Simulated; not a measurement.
## Structure relaxation of InPt₃

Level of theory: DFT PBE, scalar-relativistic, plane waves, PAW. Cutoff 420 eV, Γ-centred k mesh, Gaussian smearing, no spin polarisation in the final step.

This is the end of a relaxation of cell and atoms.

```yaml
crystal:
  lattice:
    - [5.75934, 0.00000, 0.00000]
    - [-2.87967, 4.98774, 0.00000]
    - [0.00000, 0.00000, 4.64755]
  atoms:
    - { symbol: In, position: [0.33333, 0.66667, 0.25000] }
    - { symbol: In, position: [0.66667, 0.33333, 0.75000] }
    - { symbol: Pt, position: [0.83647, 0.67295, 0.25000] }
    - { symbol: Pt, position: [0.16353, 0.83647, 0.75000] }
    - { symbol: Pt, position: [0.32705, 0.16353, 0.25000] }
    - { symbol: Pt, position: [0.16353, 0.32705, 0.75000] }
    - { symbol: Pt, position: [0.83647, 0.16353, 0.25000] }
    - { symbol: Pt, position: [0.67295, 0.83647, 0.75000] }
```

Energies over the elements count from the elements' standard structures at the same level, with no empirical corrections.

(1) What space group does it have?

(2) How far does it lie from the elements in energy?

(3) Is it a metal?

Answers

(1) P6_3/mmc (No. 194). Conventional cell: a = 5.759 Å, c = 4.648 Å. Around In lie 12 Pt at 2.88 Å; Pt is coordinated by 8 Pt at 2.83–2.93 Å and 4 In at 2.88 Å.

(2) -0.31 eV/atom.

(3) Yes, bands cross the Fermi level on the 6×6×8 mesh.

The final run used a 6×6×8 mesh on its 8-atom cell and 0.10 eV smearing. For metals, differences of a few meV/atom aren't resolved. Spin–orbit coupling is left out. The cell came from a trial start, so InPt₃ may not exist in this structure.

Cost: 3 runs of about 1.7 core-minutes in all, on Intel Xeon 6975P-C (Granite Rapids) (shared hosts).